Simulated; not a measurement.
Species: bromine atom, Br, charge 0, multiplicity 2.

Basis-set convergence of Hartree-Fock and CCSD(T) correlation energies (hartree) with the program. Correlated levels leave the core frozen unless marked. UHF or UKS for open shells. Spin-orbit coupling is left out. Frozen are the shells of the preceding noble gas and the d and f shells that filled before the atom's block. No relativistic terms.

```
basis        functions        E(HF)  E(corr, CCSD(T))
-----------  ---------  -----------  ----------------
def2-SVPD           41  -2572.08511          -0.11941
def2-TZVPPD         57  -2572.39847          -0.15862
def2-QZVPPD         98  -2572.44773          -0.17456
```

Extrapolating the two largest sets (X = 3 and 4) as X^-3: E(corr) = (64·(-0.17456) - 27·(-0.15862))/37 = -0.1862 Eh, an estimate of the basis-set limit. The largest set recovers 93.8 % of it, the smallest 64.1 %.
